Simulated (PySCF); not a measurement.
Gas-phase reaction: 4 CH₃SH = 4 H₂S + C₄H₈ (1-butene)

Method: PySCF energies plus ideal-gas RRHO corrections (1 bar). S°(298 K) at PBE0/def2-TZVP differs from the NASA 1993 table for C₄H₈ (1-butene) (-15 J/mol/K); whether the harmonic model or the table's entry is off was not settled. † marks an energy on the PBE0/def2-TZVP geometry and frequencies; other levels use their own. MP2 and CCSD(T) freeze the core. 6-31G* has spherical d functions here. All species are closed-shell singlets. B3LYP is the form with VWN-RPA correlation. MP2 isn't extrapolated to the basis-set limit; its ΔH°(298 K) is -15.6 kJ in def2-SVP and 13.8 kJ in def2-TZVPP. CCSD(T) isn't extrapolated to the basis-set limit. The harmonic model lacks anharmonicity and excited electronic states, which grow with temperature; levels with a mode under 35 cm⁻¹ are left out. Internal rotation in CH₃SH, C₄H₈ (1-butene) is treated as a harmonic vibration of one conformer, which makes the entropy rough.

```csv
level,"ΔE electronic, kJ","ΔH°(298 K), kJ","ΔS°(298 K), J/K","ΔG°(1600 K), kJ"
B3LYP/6-31G*,83,50,103,-118
CCSD(T)/def2-SVP†,3,-29,103,-195
M06-2X/def2-TZVP†,58,26,103,-140
MP2/def2-SVP†,16,-16,103,-182
PBE/def2-SVP,42,12,104,-155
PBE/def2-TZVP†,59,28,103,-139
PBE0/def2-SVP†,45,14,103,-153
r2SCAN/def2-TZVP†,56,25,103,-142
LDA/def2-TZVP†,68,37,103,-130
ωB97X-V/def2-TZVP†,60,28,103,-138
```
ΔH° is lowest at CCSD(T)/def2-SVP† and highest at B3LYP/6-31G*. No reference value is set beside these.
